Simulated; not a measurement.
Input (PBE-QIDH/def2-TZVPD):

Input:
```yaml
crystal:
  periodic: [false, false, false]
  atoms:
    - {symbol: O, position_ang: [0.06503772, -0.68601455, 0.05727429]}
    - {symbol: C, position_ang: [-0.03288225, 0.83440006, 0.03073175]}
    - {symbol: C, position_ang: [1.42147281, -1.28712423, -0.01533926]}
    - {symbol: C, position_ang: [-1.48368758, 1.21030101, 0.00174931]}
    - {symbol: H, position_ang: [0.47728944, 1.12131012, 0.94601548]}
    - {symbol: H, position_ang: [0.52928146, 1.15356487, -0.84533226]}
    - {symbol: H, position_ang: [1.27766083, -2.36044626, 0.05765461]}
    - {symbol: H, position_ang: [1.89028205, -0.99298470, -0.95099819]}
    - {symbol: H, position_ang: [1.95495536, -0.90470467, 0.84810251]}
    - {symbol: H, position_ang: [-1.97704985, 0.87309367, -0.91220944]}
    - {symbol: H, position_ang: [-2.01557038, 0.83306845, 0.87432017]}
    - {symbol: H, position_ang: [-1.54411666, 2.30045640, 0.01467203]}
    - {symbol: H, position_ang: [-0.54245191, -1.08070251, -0.59326989]}
basis:
  gaussian:
    orbitals: def2-TZVPD
hamiltonian:
  xc: {name: PBE-QIDH}
total_charge: 1
magnetization: {spin_polarized: false}
correlation: {electrons: outside_noble_gas}
```

Output:

```
Functional definition: PBE-QIDH
integrals: 0.50 GiB planned
1647 factors; integrals over basis functions are off by at most 8.5e-4 eV
mean field: 1.36 GiB planned
mean field evaluation 1: about -5278.1936 eV, gradient 5.4e1 eV
mean field evaluation 2: about -5278.2330 eV, gradient 5.4e1 eV
mean field evaluation 4: about -5284.3107 eV, gradient 5.8e0 eV
mean field evaluation 8: about -5284.3726 eV, gradient 2.2e-1 eV
mean field evaluation 16: about -5284.3728 eV, gradient 6.6e-5 eV
mean field -5284.37278497 eV, -194.1971179710 hartree, gradient 2.4e-6 eV, S^2 0.000000; 0 other end points of the search recorded, 0 dependent functions left out
4 core orbitals not correlated
reference -5284.37279770 eV, -194.1971184390 hartree; 13, 13 occupied and 215, 215 virtual orbitals, 1647 factors
second order -22.62270793 eV of doubles, -0.00000000 eV of singles
Total energy: -5291.91370034 eV, -194.4742414997 hartree
```
